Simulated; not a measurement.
System: BH3, net charge 0, singlet state. SMILES: B
Geometry from a B3LYP-D3(BJ)/def2-TZVP optimisation:
```
B
H 1 1.1893
H 1 1.1893 2 120.00
H 1 1.1893 2 120.00 3 180.00
```
Charge 0, spin multiplicity 1.

Wanted: enthalpy of formation at 298 K, in kcal/mol. Terms: valence correlation only; LANL2DZ all-electron up to Ne; dispersion terms only where a functional's name holds one; UHF or UKS for open shells; non-relativistic; no spin-orbit coupling. CBS(X,Y): correlation extrapolated as X^-3; Hartree-Fock from the larger set (for Q and 5 zeta extrapolated as (X+1)exp(-9√X)). Ab initio and DFT rows: single points at B3LYP-D3(BJ) geometries, with unscaled harmonic terms from B3LYP/6-31G* at its own minima, enthalpies of formation by atomisation with measured atoms.

```
species  coefficient  E at B3LYP/LANL2DZ, Eh  E at B3LYP/def2-TZVPD, Eh  H(298 K) - E, kcal/mol
-------  -----------  -------------------------------  ----------------------------------  ----------------------
B (BH3)           +1                        -26.60397                           -26.62388                   19.05
B atom            -1                        -24.65980                           -24.66397                       -
H atom            -3                         -0.49891                            -0.50215                       -
```

The atoms take no thermal term, since their enthalpies of formation at 0 K are used: the result is the sum of coefficient times E, plus the molecule's thermal term, plus number times (enthalpy of formation minus H(298) - H(0)) over the atoms. Measured values of the atoms (G2/97 table in ASE), kcal/mol:

```json
[
 {"atom": "B", "number": "1", "enthalpy of formation of the gas at 0 K": "136.20", "H(298) - H(0) of the element's standard state": "0.29"},
 {"atom": "H", "number": "3", "enthalpy of formation of the gas at 0 K": "51.63", "H(298) - H(0) of the element's standard state": "1.01"}
]
```

Coupled cluster is a level with limits of its own, used here on species with T1 under 0.025 (0.045 for open shells) and stable references: CCSD(T)/CBS(cc-pVQZ,cc-pV5Z). Value to compare with, CCSD(T)/CBS(cc-pVQZ,cc-pV5Z): 26.7 kcal/mol. 1 Eh = 627.5095 kcal/mol.

Question: Compute it at each level from the table, and compare with CCSD(T)/CBS(cc-pVQZ,cc-pV5Z).

Answer: 
- B3LYP/LANL2DZ: the sum of coefficient times E is -0.44744 Eh, or -280.77 kcal/mol; the thermal terms add 19.05; the atoms' measured terms add 287.77. Result: 26.0 kcal/mol. Its difference against CCSD(T)/CBS(cc-pVQZ,cc-pV5Z) is -0.7 kcal/mol.
- B3LYP/def2-TZVPD: the sum of coefficient times E is -0.45346 Eh, or -284.55 kcal/mol; the thermal terms add 19.05; the atoms' measured terms add 287.77. Result: 22.3 kcal/mol. Its difference against CCSD(T)/CBS(cc-pVQZ,cc-pV5Z) is -4.4 kcal/mol.
